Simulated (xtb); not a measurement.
**C2H4FNS (SMILES NC(=S)CF) at GFN2-xTB**

Aim: energy and gradient of C2H4FNS. 

The calculation is run with xtb 6.7.1 later snapshot.

9 further runs of the same task are left out: 9 set aside as unsound or not needed.

## (1) Starting point

The species is C2H4FNS (9 atoms), meant as a singlet with charge 0. SMILES: `NC(=S)CF`. Geometry: optimised at GFN2-xTB. This is one conformer, not always the lowest.

Bond lengths: N1–C2 1.335 Å, C2–S3 1.636 Å, C2–C4 1.505 Å, C4–F5 1.372 Å, N1–H6 1.008 Å, N1–H7 1.006 Å, C4–H8 1.095 Å, C4–H9 1.095 Å. Some angles: N1–C2–S3 123.2°, N1–C2–C4 116.9°, S3–C2–C4 119.8°, C2–C4–F5 111.8°, C2–N1–H6 121.1°, C2–N1–H7 119.0°, C2–C4–H8 110.3°, C2–C4–H9 110.3°, F5–C4–H8 107.5°, F5–C4–H9 107.6°.

## (2) Energy and gradient at GFN2-xTB

mol.coord reads:

```
$coord
     -2.478432504230     -0.463889969073      0.389963883078  n
     -0.197495277285      0.410713075926      1.023362285530  c
      0.400017226061      1.784014845214      3.727390294518  s
      1.881864863947      0.084262887897     -0.888001203223  c
      1.037667512293     -1.088123199821     -3.041873245549  f
     -2.779994999198     -1.299999292914     -1.294859237855  h
     -3.913471626010     -0.276523623816      1.624030631503  h
      3.403415647712     -1.076841534857     -0.101364909325  h
      2.646485848493      1.926443503227     -1.438629601416  h
$end
```

Started as:

```
$ xtb --gfn 2 --grad --acc 0.1 -- mol.coord | tee mol.out
```

Log:

```text
* xtb version 6.7.1
[...]
          :  # basis functions                  30          :
[...]
          :  # electrons                        30          :
[...]
          :  Hamiltonian                  GFN2-xTB          :
[...]
          :  net charge                          0          :
          :  unpaired electrons                  0          :
[...]
   *** convergence criteria satisfied after 14 iterations ***
[...]
         ::                     SUMMARY                     ::
         :::::::::::::::::::::::::::::::::::::::::::::::::::::
         :: total energy             -17.206504265662 Eh    ::
         :: gradient norm              0.000064213655 Eh/a0 ::
         :: HOMO-LUMO gap              2.278490765457 eV    ::
         ::.................................................::
         :: SCC energy               -17.353286603316 Eh    ::
         :: -> isotropic ES            0.029703157851 Eh    ::
         :: -> anisotropic ES         -0.000345425308 Eh    ::
         :: -> anisotropic XC          0.002631001942 Eh    ::
         :: -> dispersion             -0.004872020891 Eh    ::
         :: repulsion energy           0.146782337654 Eh    ::
         :: add. restraining           0.000000000000 Eh    ::
         :: total charge               0.000000000000 e     ::
         :::::::::::::::::::::::::::::::::::::::::::::::::::::
[...]
        15        2.0000           -0.3585979              -9.7579 (HOMO)
        16                         -0.2748649              -7.4795 (LUMO)
[...]
     #   Z          covCN         q      C6AA      α(0)
     1   7          2.705    -0.208    25.524     7.503
     2   6          2.864     0.146    24.814     8.165
     3  16          1.098    -0.369   155.247    21.071
     4   6          3.664     0.097    19.225     6.289
     5   9          0.784    -0.250    11.761     4.051
     6   1          0.860     0.207     1.071     1.621
     7   1          0.860     0.206     1.075     1.624
     8   1          0.924     0.085     1.933     2.174
     9   1          0.924     0.085     1.931     2.173
[...]
molecular dipole:
                 x           y           z       tot (Debye)
 q only:       -0.607      -0.475      -0.695
   full:       -0.655      -0.584      -0.909       3.210
molecular quadrupole (traceless):
[...]
          | TOTAL ENERGY              -17.206504265662 Eh   |
          | GRADIENT NORM               0.000064213655 Eh/α |
          | HOMO-LUMO GAP               2.278490765457 eV   |
           -------------------------------------------------
[...]
```

Standard error:

```text
normal termination of xtb
```

It took 0.026 s on 1 thread of Arm Neoverse V1, shared host.

## (3) Results

At GFN2-xTB:

```
                      quantity          value
                  total energy   -17.20650 Eh
                 dipole moment         3.21 D
                   HOMO energy       -9.76 eV
                   LUMO energy       -7.48 eV
                 HOMO–LUMO gap        2.28 eV
             dispersion energy  -12.79 kJ/mol
      largest force on an atom     0.002 eV/Å
mean polarisability (D4 model)     54.7 bohr³
```
